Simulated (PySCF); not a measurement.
# One shape, several levels: [BH4]− (SMILES [BH4-])

Wanted: a comparison of 6 runs (PBE/STO-3G, SVWN5/STO-3G, r2SCAN/STO-3G, CCSDT/STO-3G, QCISD(T)/STO-3G, CISD/STO-3G) of [BH4]−. The job is set up through a Python script.

The calculation is run with PySCF 2.14.0.

10 further runs of the same task are left out: 1 that didn't finish, 9 set aside as unsound or not needed.

## Step 1: Starting point

[BH4]−: 5 atoms, total charge -1, spin state singlet. As SMILES, `[BH4-]`. The B1–H2 distance was set to 1.842 Å, away from the relaxed value. At this shape a bond of the SMILES string is far longer than usual.

Bond lengths: B1–H3 1.229 Å, B1–H4 1.229 Å, B1–H5 1.229 Å. Angles: H3–B1–H4 109.5°, H3–B1–H5 109.4°, H4–B1–H5 109.5°.

## Step 2: A single-point energy at PBE/STO-3G (run 1)

input.xyz reads:

```xyz
5
BH4
B     -0.341656    -0.498215    -0.109002
H      0.683660     0.997010     0.217690
H      0.384584    -1.486875    -0.175962
H     -0.942166    -0.358685    -1.172252
H     -1.151446    -0.646765     0.803958
```

calc.py reads:

```python
from pyscf import gto, dft

system = gto.M(
    atom='input.xyz',
    verbose=4,
    max_memory=1860,
    basis='sto-3g',
    charge=-1,
)

mf = dft.RKS(system, xc='pbe')
mf.conv_tol = 1e-10
mf.grids.level = 5
mf.kernel()
if not mf.converged:
    mf = mf.newton().run(mf.mo_coeff, mf.mo_occ)

energy = mf.e_tot
print('E = %.10f Eh' % energy)
```

Started as:

```bash
$ OMP_NUM_THREADS=1 python calc.py
```

Log:

```text
PySCF version 2.14.0

[... 72 lines left out ...]
converged SCF energy = -26.6824244831951
E = -26.6824244832 Eh
```

Wall time 1.6 s (1 thread of Arm Neoverse V1, shared host); peak memory 0.16 GiB.

## Step 3: A single-point energy at SVWN5/STO-3G (run 2)

calc.py reads:

```python
from pyscf import gto, dft

mol = gto.Mole()
mol.atom = '''
B   -0.341656  -0.498215  -0.109002
H    0.683660   0.997010   0.217690
H    0.384584  -1.486875  -0.175962
H   -0.942166  -0.358685  -1.172252
H   -1.151446  -0.646765   0.803958
'''
mol.max_memory = 1860
mol.basis = 'sto-3g'
mol.charge = -1
mol.verbose = 3
mol.build()

ks = dft.RKS(mol)
ks.xc = 'svwn'
ks.grids.level = 5
ks.conv_tol = 1e-10
ks.kernel()
if not ks.converged:
    ks = ks.newton().run(ks.mo_coeff, ks.mo_occ)

etot = ks.e_tot
print('E(%s) = %.9f' % ('SVWN5', etot))
```

Started as:

```bash
$ OMP_NUM_THREADS=1 python calc.py
```

Log:

```text
converged SCF energy = -26.3817149653096
E(SVWN5) = -26.381714965
```

Run time: 1.3 s. Hardware: 1 thread of Arm Neoverse V1, shared host; peak memory 0.13 GiB.

Run 3 isn't shown in full; the table further down has it.

## Step 4: The energy at CCSDT/STO-3G (run 4)

input.py reads:

```python
from pyscf import gto, cc

molecule = gto.M(
    atom=[
    ('B', (-0.341656, -0.498215, -0.109002)),
    ('H', (0.683660, 0.997010, 0.217690)),
    ('H', (0.384584, -1.486875, -0.175962)),
    ('H', (-0.942166, -0.358685, -1.172252)),
    ('H', (-1.151446, -0.646765, 0.803958)),
],
    max_memory=1860,
    verbose=4,
    basis='sto-3g',
    charge=-1,
)

mf = molecule.RHF()
mf.conv_tol = 1e-10
mf.kernel()
if not mf.converged:
    mf = mf.newton().run(mf.mo_coeff, mf.mo_occ)

mycc = cc.CCSDT(mf, frozen=1)
mycc.kernel()
energy = mycc.e_tot
print('Final energy', energy)
```

Started as:

```bash
$ OMP_NUM_THREADS=1 python input.py
```

Log:

```text
PySCF version 2.14.0

[... 70 lines left out ...]
WARN: A large `blksize` is being used, which may cause large memory consumption
[... 7 lines left out ...]
WARN: A large `blksize_oooo` is being used, which may cause large memory consumption
[... 24 lines left out ...]
RCCSDT converged
[... 3 lines left out ...]
Final energy -26.52738288628967
```

Wall time 0.8 s (1 thread of Arm Neoverse V1, shared host); peak memory 0.12 GiB.

Run 5 isn't shown in full; the table further down has it.

## Step 5: A single-point energy at CISD/STO-3G (run 6)

Edit input.xyz of step 2 so:

```diff
@@ -1,3 +1,3 @@
 5
-BH4
+
 B     -0.341656    -0.498215    -0.109002
```

input.py reads:

```python
from pyscf import gto, scf, ci

molecule = gto.Mole()
molecule.atom = 'input.xyz'
molecule.max_memory = 1860
molecule.charge = -1
molecule.basis = 'sto-3g'
molecule.verbose = 3
molecule.spin = 0
molecule.build()

calc0 = scf.RHF(molecule)
calc0.conv_tol = 1e-10
calc0.kernel()
if not calc0.converged:
    calc0 = calc0.newton().run(calc0.mo_coeff, calc0.mo_occ)

cisd = ci.CISD(calc0, frozen=1)
cisd.kernel()
etot = cisd.e_tot
print('E(%s) = %.9f' % ('CISD', etot))
```

Started as:

```bash
$ OMP_NUM_THREADS=1 python input.py
```

Log:

```text
converged SCF energy = -26.4368372582463
E(RCISD) = -26.52256532948851  E_corr = -0.08572807124221429
E(CISD) = -26.522565329
```

It took 0.62 s on 1 thread of Arm Neoverse V1, shared host; peak memory 0.1 GiB.

## Step 6: Overview of the runs

```csv
run,level,integration grid,frozen core orbitals,energy (Eh),HOMO energy (eV),LUMO energy (eV),HOMO–LUMO gap (eV),wall time
1,PBE/STO-3G,5,–,-26.682424,4.58,12.71,8.13,1.6 s
2,SVWN5/STO-3G,5,–,-26.381715,4.78,12.94,8.16,1.3 s
3,r2SCAN/STO-3G,5,–,-26.713245,4.26,12.95,8.69,1.9 s
4,CCSDT/STO-3G,–,1,-26.527383,0.39,18.79,18.40,0.8 s
5,QCISD(T)/STO-3G,–,1,-26.527272,0.39,18.79,18.40,0.72 s
6,CISD/STO-3G,–,1,-26.522565,0.39,18.79,18.40,0.62 s
```

## Step 7: Summary of results

| quantity | value |
| --- | --- |
| run 6: total energy | -26.52257 Eh |
| run 6: HOMO energy (Hartree–Fock orbitals) | 0.39 eV |
| run 6: LUMO energy (Hartree–Fock orbitals) | 18.79 eV |
| run 6: HOMO–LUMO gap (to an unbound level, set by the basis) | 18.40 eV |
| run 6: correlation energy (1 core orbital frozen) | -85.7 mEh |

In words: Over runs 1, 2, 3 the HOMO–LUMO gap runs from 8.13 eV (PBE/STO-3G) to 8.69 eV (r2SCAN/STO-3G). The empty levels of an anion lie above zero and hang on the basis. Totals of different functionals can't be ranked against each other. In runs 1, 2, 3, 4, 5, 6 the HOMO lies above zero, so the outermost electron may be held by the basis alone. In runs 1, 2, 3, 4, 5, 6 the basis is minimal, so the values are rough. All runs together took 7 s, the longest 1.9 s.
